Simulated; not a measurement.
# CCl4+ (doublet): energies up the ladder

Wanted for CCl4+ (doublet): energies up the ladder. Charge +1. Spin multiplicity 2.

Computed with an electronic-structure code (the levels named in each step, unless a step's input says otherwise).

## (1) The structure to begin with

Bond lengths: Cl1–C2 1.769 Å, C2–Cl3 1.769 Å, C2–Cl4 1.769 Å, C2–Cl5 1.769 Å. Angles: Cl1–C2–Cl3 109.4°, Cl1–C2–Cl4 109.5°, Cl1–C2–Cl5 109.5°, Cl3–C2–Cl4 109.5°, Cl3–C2–Cl5 109.5°, Cl4–C2–Cl5 109.4°.

Structure file:

```xyz
5

Cl    1.3507   -1.1389   -0.0911
C     0.0002   -0.0003   -0.0001
Cl    0.6252    1.6549   -0.0016
Cl   -1.0619   -0.2319   -1.3958
Cl   -0.9130   -0.2839    1.4884
```

## (2) A rough first relaxation, PBE-D4/def2-SVP

Contents of input.yaml:

```yaml
crystal:
  periodic: [false, false, false]
  atoms:
    - { symbol: Cl, position_ang: [1.35068, -1.13887, -0.09109] }
    - { symbol: C, position_ang: [0.00016, -0.00031, -5.0e-05] }
    - { symbol: Cl, position_ang: [0.6252, 1.65493, -0.00162] }
    - { symbol: Cl, position_ang: [-1.06193, -0.23194, -1.39577] }
    - { symbol: Cl, position_ang: [-0.91304, -0.28388, 1.48844] }
magnetization:
  spin_polarized: true
  initial_magnetization: 1
total_charge: 1
basis:
  gaussian: { orbitals: def2-SVP }
hamiltonian:
  xc: pbe
  dispersion: d4
relax:
  f_tol: 0.03
  max_steps: 200
```

Launch:

```
> dft run input.yaml --threads 4 --pin off --max-ram 10240MiB --backend cpu --events-out ev --progress --plain --runs-dir out
```

The runs that follow: Relaxation, PBE0-D4/def2-TZVPP; Frequencies, PBE0-D4/def2-TZVPP; Single point, PBE-D4/def2-TZVPP; Single point, r2SCAN-D4/def2-TZVPP; Single point, B3LYP-D4/def2-TZVPP; Single point, wB97M-V/def2-TZVPP; Single point, B2PLYP/def2-TZVPP; Single point, LDA/def2-TZVPP; Single point, PBE0-D4/def2-SVP; Single point, PBE-D4/def2-SVP; Single point, CCSD(T)/def2-TZVPP; Single point, MP2/def2-QZVPP.

Q: Predict the outcome of this session. Wanted: Cl1–C2 at PBE0-D4/def2-TZVPP; C2–Cl3 at PBE0-D4/def2-TZVPP; C2–Cl4 at PBE0-D4/def2-TZVPP; frequencies at PBE0-D4/def2-TZVPP; energy at CCSD(T)/CBS.

The runs gave:

| quantity | value |
| --- | --- |
| Cl1–C2 at PBE0-D4/def2-TZVPP | 1.695 Å |
| C2–Cl3 at PBE0-D4/def2-TZVPP | 1.829 Å |
| C2–Cl4 at PBE0-D4/def2-TZVPP | 1.695 Å |
| frequencies at PBE0-D4/def2-TZVPP | 195 to 927 cm⁻¹ |
| energy at CCSD(T)/CBS | -51068.054 eV |

**Reading.** No mode is imaginary, so the geometry is a minimum. These totals serve in differences with atoms or fragments at the same level; alone they don't rank the methods.

Timing: 13 of the runs behind this (inputs of 5 atoms) needed 5.4 s to 13 min of wall time each (median 42 s), on 4 threads of Intel Xeon at 2.5 GHz (Skylake/Cascade Lake). For example: PBE0-D4/def2-SVP single point, 5.4 s; LDA/def2-TZVPP single point, 18 s; B3LYP-D4/def2-TZVPP single point, 22 s; r2SCAN-D4/def2-TZVPP single point, 43 s; PBE0-D4/def2-TZVPP vibrational analysis, 6.3 min; PBE0-D4/def2-TZVPP relaxation, 13 min. Each time covers all that its run computed. The hosts were shared, so the times are rough. The program was a development build.
